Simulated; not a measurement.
## Calibrating PBE-D4/def2-TZVPP on O-containing molecules

The atomisation enthalpy at 298 K in kJ/mol of 6 O-containing molecules: x at PBE-D4/def2-TZVPP, y from tabulated heats of molecules and atoms (Active Thermochemical Tables, CRC Handbook of Chemistry and Physics). Shapes, held fixed at every level: PBE0-D4/def2-TZVP. Flexible molecules stand in one conformer, not always the lowest. Computed values hold a harmonic thermal term (PBE0-D4/def2-TZVP) and the atoms' spin-orbit lowering. Programs: an electronic-structure code.

| molecule | x (kJ/mol) | y (kJ/mol) |
| --- | --- | --- |
| C3H6O (acetone) | 4024 | 3924 |
| C2H6O3S (dimethyl sulfite) | 4391 | 4250 |
| C3H6O2 (propionic acid) | 4542 | 4413 |
| C4H4O2 (diketene) | 4639 | ? |
| C3H8O2 (1,3-propanediol) | 4897 | 4801 |
| C4H9NO (isobutyramide) | 5999 | 5834 |

Question: Fit y = c + s·x to the known rows and predict y for C4H4O2.

Answer: 
1. Means of the 5 rows: x = 4770.60, y = 4644.4.
2. Σ(Δx)² = 2278709, Σ(Δx·Δy) = 2221562, so the slope is 2221562/2278709 = 0.97492.
3. Intercept: 4644.4 − (0.97492) × 4770.60 = -6.6. The largest residual of the fit is 33.
4. C4H4O2: -6.6 + 0.97492 × 4639 = 4516 kJ/mol.

The tabulated heats give 4428 kJ/mol, so the prediction is off by +88 kJ/mol, more than the largest residual. Uncorrected, PBE-D4/def2-TZVPP misses it by +211 kJ/mol, and the other rows by 126 on average. The line removes about 60 % of this miss. Left out in turn, the other rows are missed by 32 kJ/mol on average, so the withheld one doesn't follow the line.

Cost: 12 timed runs behind this (inputs of 10 to 15 atoms) took 2 s to 4.4 min of wall time each (median 43 s), on 2 to 4 threads of AMD EPYC 7R13 or Arm Neoverse V1 (where recorded), plus one NVIDIA H100 GPU for 2 of the runs. Some hosts and some GPUs were shared, so the times are rough. The program was a development build.
